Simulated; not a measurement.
Reactions of C₃H₇NO, SMILES `COC=CN`.

Isolated molecules relaxed with PBE0-D4/def2-TZVP; ΔE leaves out vibrations. CCSD(T)/CBS is the MP2 limit (def2-TZVPP, def2-QZVPP) plus CCSD(T) − MP2 in def2-TZVPP, frozen cores. This one scheme is used for every species, atoms too. Double bonds are as drawn, so ΔE can hold a change between cis and trans. Open shells (•) are unrestricted, without spin–orbit coupling. Spin–orbit coupling would lower the free atoms: a little for C, O. One conformer a species, not always the lowest.

Problem. Order these by ΔE at CCSD(T)/CBS, lowest first. (Estimate.)
A. `CO/C=C/N` → 3 C• + 7 H• + N• + O•
B. `CO/C=C/N` + H₂ → `C=COC` + NH₃
C. `CO/C=C/N` → `COCC=N`
D. `CO/C=C/N` → `CCC(N)=O`
E. `CO/C=C/N` → `C=C(N)OC`
F. `CO/C=C/N` → `NCCC=O`
G. `CO/C=C/N` → `NCC1CO1`

Solution. D (-43.2 kcal/mol), B (-22.9 kcal/mol), F (-17.4 kcal/mol), E (-9.8 kcal/mol), C (-0.2 kcal/mol), G (+3.8 kcal/mol), A (+1118.2 kcal/mol).

Largest T1 diagnostic: 0.013, for `CCC(N)=O`.

Wall-clock times of runs on species here: CCSD(T)/def2-TZVPP single point (9 runs), 0.1 s to 4.1 min each. They ran on 2 to 4 threads of various AMD EPYC and Arm Neoverse processors (where recorded). Some shared hosts; development build.
